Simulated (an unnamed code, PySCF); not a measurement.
Gas-phase reaction in SMILES: C1CCCSCC1 + 6 C (CH4) + S (H2S) -> 5 CC (C2H6) [ethane] + 2 CS (CH4S)
Structures are relaxed separately at B3LYP-D3(BJ)/def2-TZVP in the unnamed code, one conformer each, not searched for the lowest. Frequencies are from the unnamed code or PySCF.

Quantity: bond separation energy (enthalpy at 298 K, with B3LYP-D3(BJ) rigid-rotor harmonic-oscillator terms), in kcal/mol. Valence correlation only, unless marked. No spin-orbit coupling. Non-relativistic. Basis-set limits of correlation are two-point, X^-3; Hartree-Fock from the larger set. The bracket is a focal-point correction in the basis named.

From measured enthalpies of formation at 298 K: 16.4 kcal/mol (C1CCCSCC1 -15.7, CRC Handbook; C (CH4) -17.8, ATcT 1.112; CC (C2H6) -20.0, ATcT 1.112; CS (CH4S) -5.5, G2/97 table; S (H2S) -4.9, G2/97 table). It holds spin-orbit effects, and any other conformers, which the calculations lack, and core correlation, which the frozen-core levels lack. This is an older compilation, not checked against later work.

```csv
level,program,bond separation energy (kcal/mol),error against measurement
BLYP/def2-TZVPD,unnamed code,7.3,-9.1
r2SCAN/def2-TZVPD,unnamed code,13.2,-3.2
PBE0-D3(BJ)/def2-TZVP,unnamed code + dftd3,12.7,-3.7
r2SCANh-D4/def2-TZVPD,unnamed code + dftd4,14.0,-2.4
r2SCAN0/def2-TZVPD,unnamed code,11.9,-4.5
HSE06-D3(BJ)/def2-TZVPD,unnamed code + dftd3,12.3,-4.1
LC-wPBE-D3(BJ)/def2-TZVPD,unnamed code + dftd3,13.9,-2.5
B2GP-PLYP/def2-TZVPD,unnamed code,12.5,-3.9
MP2/STO-3G,unnamed code,7.4,-9.0
RI-MP2/cc-pV(T+d)Z,unnamed code,17.6,1.2
"RI-MP2/CBS(cc-pV(T+d)Z,cc-pV(Q+d)Z)",unnamed code,18.1,1.7
CCSD/cc-pV(D+d)Z,unnamed code,12.0,-4.4
CCSD/cc-pwCVTZ,unnamed code,12.9,-3.5
CCSD(T)/6-31G*,unnamed code,14.7,-1.7
"RI-MP2/CBS(cc-pV(T+d)Z,cc-pV(Q+d)Z)+[CCSD(T)-MP2]/cc-pV(T+d)Z",unnamed code,15.4,-1.0
```
